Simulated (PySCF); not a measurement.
## What binds to chlorotrifluoromethane, and how strongly

Gas-phase complexes of chlorotrifluoromethane, each in one structure from a short search with a few starts, optimised by PBE0-D3(BJ)/def2-SVPD; other ways of binding may lie lower. Energies in kcal/mol, wB97M-D3(BJ)/def2-SVPD, counterpoise-corrected (PySCF): interaction is complex less parts frozen as they stand in it, binding adds what it costs to deform them. Contacts are written partner···chlorotrifluoromethane; electrostatic, Pauli and orbital are terms of the uncorrected same energy, whose rest is dispersion or correlation.

4 other partners are left out, for which the search missed the form known or expected to bind best.

Frequency runs check all these structures; an imaginary mode is left, so that the point isn't a minimum, in the complex with dinitrogen (19i cm⁻¹). 4 further partners within 0.25 kcal/mol of a listed one are not ranked.

(1) Order these partners of chlorotrifluoromethane by binding energy, strongest first: ammonia, phosphine, dinitrogen, bromide.

Results:

(1) bromide (-7.6), ammonia (-1.1), phosphine (-0.8), dinitrogen (-0.5).
```
   partner  contact  distance (Å)  binding  interaction  electrostatic  Pauli  orbital
   bromide  Br···Cl          3.12     -7.6         -8.1          -14.1   14.9     -8.9
   ammonia   N···Cl          3.66     -1.1         -1.1           -1.7    1.7     -1.2
 phosphine   P···Cl          4.23     -0.8         -0.8           -0.6    1.0     -0.7
dinitrogen   N···Cl          3.68     -0.5         -0.5           -0.5    0.7     -1.0
```

Timing: 12 timed runs behind this (inputs of 6 to 9 atoms) needed 30 s to 12 min of wall time each (median 50 s), on one thread of various AMD EPYC, Arm Neoverse and Intel Xeon processors. The hosts were shared with other jobs.
